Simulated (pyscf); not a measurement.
## Four-centre exchange: `[Cl][Hf]([Cl])([Cl])[Cl]` + `[OH][SiH3]` -> `[ClH]` + `[SiH3][O][Hf]([Cl])([Cl])[Cl]`

Gas phase, singlet surface, charge 0. Bonds broken: Cl1–Hf2, O6–H8. Bonds formed: Cl1–H8, Hf2–O6. Optimised with ωB97X-D3(BJ)/def2-SVP in PySCF.

Transition state (Å):

```xyz
11

Cl    -0.0026    -2.8241     0.0379
Hf    -2.3083    -1.5676    -0.6429
Cl    -2.3144    -2.6714    -2.7003
Cl    -3.7541     0.2248    -1.0669
Cl    -3.4242    -2.6649     1.0904
O     -0.7943    -0.2870    -0.2133
Si    -0.5506     1.3931    -0.1800
H      0.0074    -1.3988     0.0282
H     -0.8009     1.9386    -1.5376
H      0.8649     1.6120     0.2193
H     -1.4737     1.9903     0.8169
```

One imaginary mode, 501i cm⁻¹; descent along it reached the two sides named, in the forms told below.

```tsv
bond	change	reactant side (Å)	saddle	product side
Cl1–Hf2	breaks	2.407	2.7	2.9
O6–H8	breaks	0.973	1.392	2.291
Cl1–H8	forms	2.385	1.425	1.291
Hf2–O6	forms	2.226	2.029	1.938
```

Electronic energies relative to the separated reactants (kJ/mol):

| level | barrier | reaction energy | reverse barrier |
|---|---|---|---|
| ωB97X-D3(BJ)/def2-TZVP | -7.0 | -0.2 | -6.8 |
| PBE/def2-TZVP | 9.2 | -1.9 | 11.1 |
| r²SCAN/def2-TZVP | 0.1 | -3.7 | 3.9 |
| B3LYP-D3(BJ)/def2-TZVP | 0.9 | -9.6 | 10.4 |
| PBE0-D3(BJ)/def2-TZVP | 0.0 | -2.9 | 2.9 |
| M06-2X/def2-TZVP | 0.0 | -4.8 | 4.8 |
| ωB97M-D3(BJ)/def2-TZVP | 7.5 | -9.0 | 16.5 |
| HF/def2-TZVP | 67.3 | -11.3 | 78.6 |

With ωB97M-D3(BJ)/def2-TZVP energies and thermal terms (ideal gas, 1 atm, RRHO with modes under 100 cm⁻¹ raised to 100, one conformer, R ln 2 for chiral ones without a mode under 150 cm⁻¹), in kJ/mol:

```
T (K)   ΔH‡    ΔG‡     ΔH    ΔG
-----  ----  -----  -----  ----
298    -1.6   47.4  -14.6  -9.9
600     0.5   96.3  -12.4  -6.0
900     3.7  143.6  -10.7  -3.2
1200    7.3  189.6   -9.0  -1.0
```

On the reactant side the descent ends in an adduct with a Hf–O contact, 76.7 kJ/mol under the separated species and 69.7 kJ/mol under the saddle at ωB97X-D3(BJ)/def2-TZVP. On the product side the descent ends in an adduct with a Cl–Hf contact, 24.7 kJ/mol under the separated species and 17.9 kJ/mol under the saddle at ωB97X-D3(BJ)/def2-TZVP. At ωB97X-D3(BJ) the saddle lies under the separated reactants, which points to a path from their complex (located at ωB97X-D3(BJ) alone). At ωB97X-D3(BJ) the saddle lies under the separated products, which points to a path from their complex (located at ωB97X-D3(BJ) alone). What is counted as formed (Hf–O) is already present as a longer contact in the reactant adduct; forming that adduct is a step of its own. What is counted as broken (Cl–Hf) persists as a longer contact in the product adduct; parting that adduct is a step of its own. This is the saddle that the search found; another between the same sides may lie lower. Elements past Kr carry the def2 core potentials, without spin-orbit coupling.
